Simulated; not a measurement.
Rock-salt SrTe

Method: r²SCAN (plane waves, PAW).

Settings: plane-wave cutoff 500 eV, 8×8×8 k mesh, gaussian smearing 0.02 eV, scalar-relativistic PAW data made under PBE.

Cell (relaxed at this level):

```
CELL_PARAMETERS angstrom
      0.00000     3.35304     3.35304
      3.35304     0.00000     3.35304
      3.35304     3.35304     0.00000
ATOMIC_POSITIONS crystal
  Sr 0.00000 0.00000 0.00000
  Te 0.50000 0.50000 0.50000
```

- band gap = 2.17 eV (on the SCF k mesh)

Spin–orbit coupling is not included; with these elements it can move the gap by several tenths of an eV or more.

Computed values are for the static lattice.

Computing time: around 24 core-seconds (rough).
